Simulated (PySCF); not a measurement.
**F, SMILES `[F]` (charge 0, multiplicity 2)**

Calculation: B3LYP-D3(BJ)/def2-TZVP run with PySCF.

```json
{
 "highest_occupied_spin_orbital": "-12.17 eV",
 "dipole_moment": "0.00 D",
 "total_energy": "-99.7702 Ha",
 "cost": "about 3 core-seconds (a rough figure)"
}
```

```xyz
1

F      0.0000     0.0000     0.0000
```
Charge 0, spin multiplicity 2.
